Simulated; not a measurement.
Input file:

```yaml
crystal:
  periodic: [false, false, false]
  atoms:
    - {symbol: O, position_ang: [0.000000, 0.000000, 0.000000]}
    - {symbol: H, position_ang: [0.000000, 0.000000, 2.108000]}
basis:
  gaussian: {orbitals: cc-pVDZ}
magnetization: {spin_polarized: false, initial_magnetization: 1}
hamiltonian: {xc: {name: PBE}}
correlation: {method: ccsd_t, electrons: outside_noble_gas}
```

```sh
$ dft run in.yaml --threads 1 --pin off --events-out ev --progress --plain --max-ram 2393MiB
```

Output:

```
172 factors; integrals over basis functions are off by at most 1.5e-3 eV
mean field evaluation 1: about -2048.2474 eV, gradient 3.9e1 eV
mean field evaluation 2: about -2048.2464 eV, gradient 3.9e1 eV
mean field evaluation 4: about -2053.4294 eV, gradient 1.1e1 eV
mean field evaluation 8: about -2053.7739 eV, gradient 4.2e0 eV
mean field evaluation 16: about -2048.2474 eV, gradient 3.9e1 eV
mean field evaluation 32: about -2050.8916 eV, gradient 2.5e-2 eV
mean field evaluation 64: about -2050.8916 eV, gradient 2.5e-2 eV
mean field evaluation 96: about -2053.8191 eV, gradient 7.2e-6 eV
mean field -2053.81906966 eV, -75.4764586815 hartree, gradient 7.2e-6 eV, S^2 0.750000; 7 other end points of the search recorded, 0 dependent functions left out
unrestricted determinant -2048.80203944 eV, -75.2920862215 hartree, S^2 1.6948
1 core orbitals not correlated: weight in the atoms' cores, before any rotation towards them, 1.000 or more for the frozen orbitals, at most 0.000 for the correlated occupied ones
reference -2044.72238394 eV, -75.1421616472 hartree; 4, 3 occupied and 14, 15 virtual orbitals, 172 factors
second order -5.92288063 eV of doubles, -0.32318775 eV of singles
cycle   1  -5.81565692 eV  change   -8.9e-1 eV  update   1.0e-1
cycle   2  -6.19767001 eV  change   -3.8e-1 eV  update   7.3e-2
cycle   3  -6.43618615 eV  change   -2.4e-1 eV  update   5.7e-2
cycle   4  -7.06862937 eV  change   -6.3e-1 eV  update   4.5e-2
cycle   5  -6.86586722 eV  change    2.0e-1 eV  update   2.2e-2
cycle   6  -6.95333248 eV  change   -8.7e-2 eV  update   2.2e-2
cycle   7  -7.24680626 eV  change   -2.9e-1 eV  update   1.8e-2
cycle   8  -7.03922945 eV  change    2.1e-1 eV  update   5.5e-3
cycle   9  -7.09429056 eV  change   -5.5e-2 eV  update   1.2e-2
cycle  10  -7.11719944 eV  change   -2.3e-2 eV  update   8.6e-3
cycle  11  -7.13465269 eV  change   -1.7e-2 eV  update   7.3e-3
cycle  12  -7.21179628 eV  change   -7.7e-2 eV  update   6.3e-3
cycle  13  -7.25498963 eV  change   -4.3e-2 eV  update   2.1e-3
cycle  14  -7.23699428 eV  change    1.8e-2 eV  update   8.8e-4
cycle  15  -7.24563283 eV  change   -8.6e-3 eV  update   4.8e-4
cycle  16  -7.24347615 eV  change    2.2e-3 eV  update   1.1e-4
cycle  17  -7.24433858 eV  change   -8.6e-4 eV  update   4.5e-5
cycle  18  -7.24417372 eV  change    1.6e-4 eV  update   1.7e-5
cycle  19  -7.24410130 eV  change    7.2e-5 eV  update   5.4e-6
cycle  20  -7.24409586 eV  change    5.4e-6 eV  update   6.9e-7
cycle  21  -7.24409394 eV  change    1.9e-6 eV  update   3.1e-7
perturbative correction -0.24108635 eV, -0.0088597601 hartree
WARN: these amplitudes may be one of several solutions (largest doubles amplitude 0.37, level shift 7.27 eV)
Total energy: -2052.20756423 eV, -75.4172369492 hartree
```

Ran on 1 thread of Arm Neoverse V1, shared host: 1.4 s wall, 0.16 GiB peak host memory.
